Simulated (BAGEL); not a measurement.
# Si3H7 (SMILES [SiH2][SiH2][SiH3]) at UHF/cc-pVDZ (density fitting with qzvpp-jkfit)

Aim: the vertical doublet–quartet gap of Si3H7 at UHF/cc-pVDZ (density fitting with qzvpp-jkfit), from 2 runs. 

The calculation is run with BAGEL 1.2.2.

5 further runs of the same task are left out: 2 that didn't finish, 3 set aside as unsound or not needed.

## Step 1: The system as given

Si3H7: 10 atoms, total charge 0, spin state doublet. As SMILES, `[SiH2][SiH2][SiH3]`. Geometry: relaxed at PBE0-D4/def2-TZVP. This is one conformer, not always the lowest.

Bond lengths: Si1–Si2 2.323 Å, Si2–Si3 2.338 Å, Si1–H4 1.489 Å, Si1–H5 1.489 Å, Si2–H6 1.489 Å, Si2–H7 1.493 Å, Si3–H8 1.488 Å, Si3–H9 1.487 Å, Si3–H10 1.488 Å. Some angles: Si1–Si2–Si3 108.9°, Si1–Si2–H6 108.4°, Si1–Si2–H7 112.1°, Si3–Si2–H6 109.9°, Si3–Si2–H7 109.6°, Si2–Si1–H4 113.9°, Si2–Si1–H5 115.7°, Si2–Si3–H8 109.7°, Si2–Si3–H9 109.8°, Si2–Si3–H10 111.0°.

## Step 2: The energy at UHF/cc-pVDZ (density fitting with qzvpp-jkfit)

The input, input.json:

```json
{ "bagel": [

{
  "title": "molecule",
  "basis": "cc-pvdz.json",
  "df_basis": "qzvpp-jkfit",
  "angstrom": true,
  "geometry": [
    { "atom": "Si", "xyz": [   -1.914100,    0.637600,   -0.650400 ] },
    { "atom": "Si", "xyz": [    0.391800,    0.734600,   -0.386600 ] },
    { "atom": "Si", "xyz": [    1.064800,   -0.991500,    1.040200 ] },
    { "atom": "H", "xyz": [   -2.414000,   -0.693000,   -1.092500 ] },
    { "atom": "H", "xyz": [   -2.513200,    1.711700,   -1.489400 ] },
    { "atom": "H", "xyz": [    0.742300,    2.052500,    0.211800 ] },
    { "atom": "H", "xyz": [    1.110800,    0.616000,   -1.689200 ] },
    { "atom": "H", "xyz": [    0.654400,   -2.303100,    0.470600 ] },
    { "atom": "H", "xyz": [    0.418800,   -0.826600,    2.369500 ] },
    { "atom": "H", "xyz": [    2.541700,   -0.989400,    1.218900 ] }
  ]
},
{ "title": "uhf", "nopen": 1 },
{ "title": "print", "file": "orbitals.molden", "orbitals": true }

]}
```

The basis set cc-pVDZ is read from a file made from the Basis Set Exchange's data (not shown).

Started as:

```console
BAGEL_NUM_THREADS=1 BAGEL input.json > input.out
```

Standard output:

```text
* using 1 threads per process

  ===============================================================
  ===============================================================

  *** Geometry ***

  { "atom" : "Si", "xyz" : [     -3.617125,      1.204889,     -1.229078 ] },
  { "atom" : "Si", "xyz" : [      0.740395,      1.388193,     -0.730568 ] },
  { "atom" : "Si", "xyz" : [      2.012180,     -1.873663,      1.965693 ] },
  { "atom" : "H", "xyz" : [     -4.561799,     -1.309580,     -2.064526 ] },
  { "atom" : "H", "xyz" : [     -4.749260,      3.234644,     -2.814558 ] },
  { "atom" : "H", "xyz" : [      1.402744,      3.878663,      0.400244 ] },
  { "atom" : "H", "xyz" : [      2.099108,      1.164071,     -3.192125 ] },
  { "atom" : "H", "xyz" : [      1.236637,     -4.352228,      0.889305 ] },
  { "atom" : "H", "xyz" : [      0.791417,     -1.562048,      4.477706 ] },
  { "atom" : "H", "xyz" : [      4.803117,     -1.869695,      2.303387 ] },

  Number of auxiliary basis functions:      510

  Since a DF basis is specified, we compute 2- and 3-index integrals:
    o Being stored without compression. Storage requirement is 0.032 GB

  Number of basis functions:       89
  Number of electrons      :       49

    * METHOD: MOLECULE                             0.29

  *** Open-shell HF ***

  === Nuclear Repulsion ===
   183.5408413462

      * DIIS with orbital gradients will be used.

  === UHF iteration (cc-pvdz.json) ===
      0       -870.72996771          0.01611846           0.16
      1       -870.81146737          0.00560842           0.16
      2       -870.82039228          0.00198235           0.15
      3       -870.82181402          0.00067395           0.16
      4       -870.82201403          0.00016599           0.16
      5       -870.82204989          0.00003915           0.16
      6       -870.82205419          0.00001365           0.17
      7       -870.82205504          0.00000488           0.16
      8       -870.82205516          0.00000242           0.16
      9       -870.82205518          0.00000076           0.16
     10       -870.82205519          0.00000023           0.16
     11       -870.82205519          0.00000008           0.16
     12       -870.82205519          0.00000002           0.16
     13       -870.82205519          0.00000001           0.16
    * SCF iteration converged.

    * S^2 (UHF) is 0.7583

    * Permanent dipole moment:
           (   -0.044611,    -0.027501,    -0.025381) a.u.

    * METHOD: UHF                                  2.41

    * METHOD: PRINT                                0.02

  ===============================================================
```

Wall time 2.9 s (1 thread of Arm Neoverse V1, shared host); peak memory 0.13 GiB.

## Step 3: The quartet

The input, hf.json:

```json
{ "bagel": [

{
  "title": "molecule",
  "basis": "cc-pvdz.json",
  "df_basis": "qzvpp-jkfit",
  "angstrom": "true",
  "geometry": [
    { "atom": "Si", "xyz": [      -1.914100,       0.637600,      -0.650400 ] },
    { "atom": "Si", "xyz": [       0.391800,       0.734600,      -0.386600 ] },
    { "atom": "Si", "xyz": [       1.064800,      -0.991500,       1.040200 ] },
    { "atom": "H", "xyz": [      -2.414000,      -0.693000,      -1.092500 ] },
    { "atom": "H", "xyz": [      -2.513200,       1.711700,      -1.489400 ] },
    { "atom": "H", "xyz": [       0.742300,       2.052500,       0.211800 ] },
    { "atom": "H", "xyz": [       1.110800,       0.616000,      -1.689200 ] },
    { "atom": "H", "xyz": [       0.654400,      -2.303100,       0.470600 ] },
    { "atom": "H", "xyz": [       0.418800,      -0.826600,       2.369500 ] },
    { "atom": "H", "xyz": [       2.541700,      -0.989400,       1.218900 ] }
  ]
},

{
  "title": "uhf",
  "charge": 0,
  "nopen": 3
},

{
  "title": "print",
  "file": "orbitals.molden",
  "orbitals": "true"
}

]}
```

The basis set cc-pVDZ is read from a file made from the Basis Set Exchange's data (not shown).

Started as:

```console
BAGEL_NUM_THREADS=1 BAGEL hf.json > hf.out
```

Standard output:

```text
* using 1 threads per process

  ===============================================================
  ===============================================================

  *** Geometry ***

  { "atom" : "Si", "xyz" : [     -3.617125,      1.204889,     -1.229078 ] },
  { "atom" : "Si", "xyz" : [      0.740395,      1.388193,     -0.730568 ] },
  { "atom" : "Si", "xyz" : [      2.012180,     -1.873663,      1.965693 ] },
  { "atom" : "H", "xyz" : [     -4.561799,     -1.309580,     -2.064526 ] },
  { "atom" : "H", "xyz" : [     -4.749260,      3.234644,     -2.814558 ] },
  { "atom" : "H", "xyz" : [      1.402744,      3.878663,      0.400244 ] },
  { "atom" : "H", "xyz" : [      2.099108,      1.164071,     -3.192125 ] },
  { "atom" : "H", "xyz" : [      1.236637,     -4.352228,      0.889305 ] },
  { "atom" : "H", "xyz" : [      0.791417,     -1.562048,      4.477706 ] },
  { "atom" : "H", "xyz" : [      4.803117,     -1.869695,      2.303387 ] },

  Number of auxiliary basis functions:      510

  Since a DF basis is specified, we compute 2- and 3-index integrals:
    o Being stored without compression. Storage requirement is 0.032 GB

  Number of basis functions:       89
  Number of electrons      :       49

    * METHOD: MOLECULE                             0.28

  *** Open-shell HF ***

  === Nuclear Repulsion ===
   183.5408413462

      * DIIS with orbital gradients will be used.

  === UHF iteration (cc-pvdz.json) ===
      0       -870.48626951          0.01530475           0.16
      1       -870.57030362          0.00519271           0.16
      2       -870.58361876          0.00233760           0.16
      3       -870.58761239          0.00103883           0.16
      4       -870.58925541          0.00052471           0.16
      5       -870.59019650          0.00022886           0.16
      6       -870.59047324          0.00015392           0.16
      7       -870.59058783          0.00011766           0.16
      8       -870.59065357          0.00010077           0.16
      9       -870.59069346          0.00009221           0.16
     10       -870.59071370          0.00008944           0.16
     11       -870.59074723          0.00008568           0.16
     12       -870.59082588          0.00007334           0.16
     13       -870.59090664          0.00005116           0.16
     14       -870.59090985          0.00004474           0.16
     15       -870.59092646          0.00002464           0.16
     16       -870.59092917          0.00002447           0.16
     17       -870.59093158          0.00001463           0.16
     18       -870.59093348          0.00000785           0.16
     19       -870.59093397          0.00000552           0.16
     20       -870.59093431          0.00000318           0.16
     21       -870.59093439          0.00000209           0.16
     22       -870.59093443          0.00000119           0.16
     23       -870.59093443          0.00000092           0.16
     24       -870.59093444          0.00000058           0.16
     25       -870.59093444          0.00000044           0.17
     26       -870.59093444          0.00000031           0.17
     27       -870.59093444          0.00000020           0.16
     28       -870.59093444          0.00000015           0.17
     29       -870.59093444          0.00000013           0.16
     30       -870.59093444          0.00000011           0.16
     31       -870.59093444          0.00000008           0.16
     32       -870.59093444          0.00000005           0.17
     33       -870.59093444          0.00000003           0.16
     34       -870.59093444          0.00000002           0.16
     35       -870.59093444          0.00000001           0.16
     36       -870.59093444          0.00000001           0.16
    * SCF iteration converged.

    * S^2 (UHF) is 3.7719

    * Permanent dipole moment:
           (   -0.301858,     0.170387,    -0.165926) a.u.

    * METHOD: UHF                                  6.13

    * METHOD: PRINT                                0.02

  ===============================================================
```

It took 6.6 s on 1 thread of Arm Neoverse V1, shared host; peak memory 0.13 GiB.

## Step 4: Results

At UHF/cc-pVDZ (density fitting with qzvpp-jkfit):

| quantity | value |
| --- | --- |
| doublet: total energy | -870.82206 Eh |
| doublet: dipole moment | 0.15 D |
| doublet: ⟨S²⟩ | 0.758 |
| quartet: total energy | -870.59093 Eh |
| quartet: dipole moment | 0.98 D |
| quartet: ⟨S²⟩ | 3.772 |
| vertical energy of the quartet above the doublet | 6.289 eV |

In words: At this shape the quartet lies 6.29 eV (145 kcal/mol) above the doublet.
